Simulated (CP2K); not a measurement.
# Two attempts at [C4H3]− (SMILES [C-]#CC=C)

Aim: energy and forces of [C4H3]− at GFN1-xTB.

Program for the calculation: CP2K 2026.2.

4 further runs of the same task are left out: 1 that didn't finish, 3 set aside as unsound or not needed.

**1. The system as given**

[C4H3]− has 7 atoms, charge -1, and is taken as a singlet. As SMILES, `[C-]#CC=C`. Geometry: relaxed at GFN2-xTB.

Bond lengths: C1–C2 1.243 Å, C2–C3 1.404 Å, C3–C4 1.347 Å, C3–H5 1.105 Å, C4–H6 1.088 Å, C4–H7 1.083 Å. Angles: C1–C2–C3 178.3°, C2–C3–C4 126.8°, C2–C3–H5 116.6°, C4–C3–H5 116.6°, C3–C4–H6 122.7°, C3–C4–H7 121.7°, H6–C4–H7 115.6°.

**2. The input as first written**

molecule.inp reads:

```
&GLOBAL
    PROJECT molecule
    RUN_TYPE ENERGY_FORCE
    PRINT_LEVEL MEDIUM
&END GLOBAL
&FORCE_EVAL
    METHOD QUICKSTEP
    &DFT
        CHARGE -1
        MULTIPLICITY 1
        &QUICKSTEP
            METHOD XTB
            EPS_DEFAULT 1.0E-10
            &XTB
                GFN_TYPE TBLITE
                &TBLITE
                    METHOD GFN1
                &END TBLITE
                CHECK_ATOMIC_CHARGES F
            &END XTB
        &END QS
        # isolated system
        &POISSON
            PERIODIC NONE
            POISSON_SOLVER ANALYTIC
        &END POISSON
        &SCF
            SCF_GUESS ATOMIC
            EPS_SCF 1.0E-06
            MAX_SCF 150
            ADDED_MOS 4
            &DIAGONALIZATION
                ALGORITHM STANDARD
            &END DIAGONALIZATION
            &MIXING
                METHOD DIRECT_P_MIXING
                ALPHA 0.4
            &END MIXING
        &END SCF
        # extra output
        &PRINT
            &MOMENTS
                PERIODIC F
                REFERENCE COM
                MAX_MOMENT 1
            &END MOMENTS
            &MO ON
                ENERGIES T
                OCCUPATION_NUMBERS T
                NDIGITS 6
                &EACH
                    QS_SCF 0
                &END EACH
                ADD_LAST NUMERIC
            &END MO
            &HIRSHFELD OFF
            &END HIRSHFELD
        &END PRINT
    &END DFT
    # atoms, cell and kinds
    &SUBSYS
        # box in angstrom
        &CELL
            ABC [angstrom] 18.9 20.1 18
            PERIODIC NONE
        &END CELL
        &COORD
            C      9.806225     7.988150    10.024160
            C      9.850135     9.134660     9.544710
            C      9.941215    10.429450     9.010540
            C      8.972265    11.106300     8.364190
            H     10.908575    10.948280     9.132870
            H      9.117125    12.111850     7.975840
            H      7.991425    10.677550     8.200450
        &END COORD
    &END SUBSYS
    &PRINT
        &FORCES ON
        &END FORCES
    &END PRINT
&END FORCE_EVAL
```

Command:

```bash
$ OMP_NUM_THREADS=1 cp2k.psmp -i molecule.inp > molecule.out 2>&1
```

Standard output:

```text
Possible matches for unknown subsection

 QUICKSTEP

   keyword UKS in section %__ROOT__%FORCE_EVAL%DFT score:  104
   keyword MULTIP in section %__ROOT__%FORCE_EVAL%DFT score:  104
   keyword ROKS in section %__ROOT__%FORCE_EVAL%DFT score:  103
   enum MULLIKEN in section %__ROOT__%FORCE_EVAL%DFT for keyword PLUS_U_METHOD score:  103
   keyword SUBCELLS in section %__ROOT__%FORCE_EVAL%DFT score:  103

 *******************************************************************************
 *   ___                                                                       *
 *  /   \                                                                      *
 * [ABORT]                                                                     *
 *  \___/               unknown subsection QUICKSTEP of section DFT            *
 *    |                                                                        *
 *  O/|                                                                        *
 * /| |                                                                        *
 * / \                                               input/input_parsing.F:192 *
 *******************************************************************************

 ===== Routine Calling Stack =====

            4 section_vals_parse
            3 section_vals_parse
            2 section_vals_parse
            1 read_input
```

Wall time 1.1 s (1 thread of Intel Xeon 6975P-C (Granite Rapids), shared host); peak memory 0.16 GiB.

**3. What went wrong**

The program refused the input.

The log says `\___/               unknown subsection QUICKSTEP of section DFT`. Cause: unknown section.

**4. Second attempt**

gas.inp reads:

```
&FORCE_EVAL
  METHOD QUICKSTEP
  &DFT
    CHARGE -1
    # Quickstep
    &QS
      METHOD XTB
      EPS_DEFAULT 1.0E-10
      &XTB
        GFN_TYPE TBLITE
        &TBLITE
          METHOD GFN1
        &END TBLITE
        CHECK_ATOMIC_CHARGES F
      &END XTB
    &END QS
    &POISSON
      PERIODIC NONE
      POISSON_SOLVER ANALYTIC
    &END POISSON
    &SCF
      SCF_GUESS ATOMIC
      EPS_SCF 1.0E-06
      MAX_SCF 150
      ADDED_MOS 4
      &DIAGONALIZATION
        ALGORITHM STANDARD
      &END DIAGONALIZATION
      &MIXING
        METHOD DIRECT_P_MIXING
        ALPHA 0.4
      &END MIXING
    &END SCF
    # extra output
    &PRINT
      &MOMENTS
        PERIODIC F
        REFERENCE COM
        MAX_MOMENT 1
      &END MOMENTS
      &MO ON
        ENERGIES T
        OCCUPATION_NUMBERS T
        NDIGITS 6
        &EACH
          QS_SCF 0
        &END EACH
        ADD_LAST NUMERIC
      &END MO
      &HIRSHFELD OFF
      &END HIRSHFELD
    &END PRINT
  &END DFT
  &SUBSYS
    &CELL
      ABC 18.9 20.1 18
      PERIODIC NONE
    &END CELL
    &COORD
      C      9.806225     7.988150    10.024160
      C      9.850135     9.134660     9.544710
      C      9.941215    10.429450     9.010540
      C      8.972265    11.106300     8.364190
      H     10.908575    10.948280     9.132870
      H      9.117125    12.111850     7.975840
      H      7.991425    10.677550     8.200450
    &END COORD
  &END SUBSYS
  # extra output
  &PRINT
    &FORCES ON
    &END FORCES
  &END PRINT
&END FORCE_EVAL

&GLOBAL
  PROJECT gas
  RUN_TYPE ENERGY_FORCE
  PRINT_LEVEL MEDIUM
&END GLOBAL
```

Command:

```bash
$ OMP_NUM_THREADS=1 cp2k.psmp gas.inp > gas.out
```

Standard output:

```text
CP2K| version string:                                       CP2K version 2026.2
[...]
 GLOBAL| Method name                                                        CP2K
[...]
 GLOBAL| Run type                                                   ENERGY_FORCE
[...]
                             - Atoms:                                          7
[...]
                             - Spherical basis functions:                     22
[...]
 Number of electrons:                                                         20
[...]
  *** SCF run converged in    13 steps ***
[...]
  Fermi energy:                                                -0.07794981602707
[...]
 TB_DIPOLE| Moment [Debye]         -0.09935348       3.50999545      -1.56093395
 TB_DIPOLE| Derivative [a.u.]       0.00000000       0.00000000       0.00000000
[...]
 ENERGY| Total FORCE_EVAL ( QS ) energy [hartree]            -10.114553983785109
 FORCES| Atomic forces [hartree/bohr]
 FORCES|   Atom     x               y               z               |f|
 FORCES|      1  8.53423981E-04  2.78764182E-02 -1.15941265E-02   3.02034235E-02
 FORCES|      2 -1.15930981E-03 -3.45945667E-02  1.42978556E-02   3.74507238E-02
 FORCES|      3  5.21371601E-03  8.52993654E-03 -1.66987424E-03   1.01356367E-02
 FORCES|      4 -1.23093676E-03  1.32787106E-03 -9.23055096E-04   2.03235764E-03
 FORCES|      5 -2.77171380E-03 -2.07728319E-03 -1.60598591E-04   3.46746229E-03
 FORCES|      6  1.79123332E-04 -8.74471072E-04  4.35811497E-04   9.93336039E-04
 FORCES|      7 -1.08430295E-03 -1.87904841E-04 -3.86012585E-04   1.16620188E-03
 FORCES| Sum    -3.27429056E-17 -2.81784145E-16 -1.75207071E-16
 FORCES| Total atomic force                                       3.33424534E-16
[...]
```

Wall time 0.99 s (1 thread of Intel Xeon 6975P-C (Granite Rapids), shared host); peak memory 0.19 GiB.

**5. Outcome**

At GFN1-xTB:

| quantity | value |
| --- | --- |
| total energy | -10.11455 Eh |
| HOMO energy | -3.52 eV |
| LUMO energy | -1.23 eV |
| HOMO–LUMO gap | 2.30 eV |
| largest force on an atom | 1.926 eV/Å |

The largest force is 1.93 eV/Å: the shape isn't a stationary point for this species at this level.
